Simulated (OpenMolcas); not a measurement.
# How basis sets differ on [CF3]− (SMILES F[C-](F)F)

[CF3]−: 4 atoms, total charge -1, spin state singlet. As SMILES, `F[C-](F)F`. Geometry: relaxed at PBE0-D4/def2-TZVPD.

Each level gives the HOMO–LUMO gap (eV). The values are calculated.

```tsv
level	kind	program	value (eV)	CPU time
HF/ANO-RCC-MB (DKH2)	Hartree–Fock	OpenMolcas	21.18	4.6 s
UHF/STO-3G	Hartree–Fock	OpenMolcas	22.74	1.6 s
HF/3-21G	Hartree–Fock	OpenMolcas	19.84	2 s
HF/ANO-RCC-VDZ (DKH2)	Hartree–Fock	OpenMolcas	18.32	3.4 s
HF/ANO-RCC-VDZP (DKH2, RICD fitting)	Hartree–Fock	OpenMolcas	18.39	5.2 s
HF/cc-pVTZ	Hartree–Fock	OpenMolcas	17.49	23 s
```

Where it was recorded, the anion's HOMO is positive in UHF/STO-3G: a fault of the level (basis or self-interaction), which says nothing on whether the real anion is bound. Sets without diffuse functions describe the anion poorly. The values span 17.49 to 22.74 eV. A Hartree–Fock LUMO above zero doesn't converge with the basis: it sinks as sets grow more diffuse. Orbital gaps aren't excitation energies. Times are those of the runs behind each value, whatever else they computed, on shared processors of several kinds: orders of magnitude only.

Hardware used for the timed runs behind this: one thread of various AMD EPYC, Arm Neoverse and Intel Xeon processors. The hosts were shared with other jobs.
